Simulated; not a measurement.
Consider the hydrogenolysis of a C–F bond: `C=COC(C)F` + H₂ → `C=COCC` + H–F.

Computed with an electronic-structure code on PBE0-D4/def2-TZVP structures; ΔE is electronic, products minus reactants. CCSD(T)/CBS adds triple-zeta CCSD(T) − MP2 to the extrapolated MP2 energy (def2 sets, frozen cores). This one scheme is used for every species. DFT in def2-TZVPP. One conformer a species, not always the lowest.

CCSD(T)/CBS gives -0.69 eV.

(1) Another level gave -0.58 eV. Which?
A. SCS-MP2/def2-TZVPP
B. r2SCAN-D4/def2-TZVPP
C. BLYP/def2-TZVPP
D. LC-ωPBE/def2-TZVPP

Largest T1 diagnostic among the species: 0.012.

## Answers

(1) C. BLYP -0.58, SCS-MP2/def2-TZVPP -0.69, LC-ωPBE -0.64, r2SCAN-D4 -0.53 eV.

Leaving LDA and LC-ωPBE aside and taking each functional with its dispersion term where it has one, the values, not all of them listed here, spread over 0.16 eV, from PBE-QIDH to r2SCAN-D4. LDA lies +0.07 eV from PBE without D4. At CCSD(T), def2-SVP lies +0.20 eV from the extrapolated value and def2-TZVPP +0.04 eV.

CCSD(T)/CBS has its own doubt, a few kJ/mol and more with outer-core shells, so smaller differences from it don't rank the levels.

Wall-clock times of runs on species here (2 to 13 atoms): PBE0-D4/def2-TZVPP single point (4 runs), 0.05 to 3.4 s each; CCSD(T)/def2-TZVPP single point (4 runs), 0.1 s to 7.3 min each. They ran on 2 to 4 threads of Arm Neoverse V1 (where recorded). Some hosts were shared with other jobs. The program was a development build.
